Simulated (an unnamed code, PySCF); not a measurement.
Species: CH$_{2}$N, net charge 0, doublet state. SMILES: [N]=C
Geometry: optimised at B3LYP-D3(BJ)/def2-TZVP (unnamed code).

Wanted: enthalpy of formation at 298 K, in kcal/mol. Conventions: spin-orbit terms left out; UHF or UKS for open shells; 6-31G* and kin with 6d, 5d where marked; non-relativistic; no dispersion term unless named. Ab initio and DFT rows: single points at B3LYP-D3(BJ) geometries (unnamed code), with unscaled harmonic terms from B3LYP/6-31G* at its own minima, enthalpies of formation by atomisation with measured atoms.

| species | coefficient | E at PBE/6-31G* (unnamed code), Eh | E at M06-2X/def2-TZVPD (PySCF), Eh | H(298 K) - E, kcal/mol |
|---|---|---|---|---|
| C=[N] (CH2N) | +1 | -93.86036 | -93.97110 | 18.35 |
| C atom | -1 | -37.78288 | -37.84258 | - |
| H atom | -2 | -0.49743 | -0.49815 | - |
| N atom | -1 | -54.51279 | -54.58717 | - |

The atoms take no thermal term, since their enthalpies of formation at 0 K are used: the result is the sum of coefficient times E, plus the molecule's thermal term, plus number times (enthalpy of formation minus H(298) - H(0)) over the atoms. Measured values of the atoms (G2/97 table in ASE), kcal/mol:

```
atom  number  enthalpy of formation of the gas at 0 K  H(298) - H(0) of the element's standard state
----  ------  ---------------------------------------  ---------------------------------------------
C          1                                   169.98                                           0.25
H          2                                    51.63                                           1.01
N          1                                   112.53                                           1.04
```

Measured values: Active Thermochemical Tables 1.112 (ions: stationary electron), as tabulated in the package chemicals; they hold spin-orbit and core effects, anharmonicity.  Value to compare with, the measured value: 57.0 kcal/mol. 1 Eh = 627.5095 kcal/mol.

Q: Compute it at each level from the table, and compare with the measured value.

A: 
- PBE/6-31G*: the sum of coefficient times E is -0.56983 Eh, or -357.57 kcal/mol; the thermal terms add 18.35; the atoms' measured terms add 382.46. Result: 43.2 kcal/mol. Its error against the measured value is -13.8 kcal/mol.
- M06-2X/def2-TZVPD: the sum of coefficient times E is -0.54505 Eh, or -342.02 kcal/mol; the thermal terms add 18.35; the atoms' measured terms add 382.46. Result: 58.8 kcal/mol. Its error against the measured value is 1.8 kcal/mol.
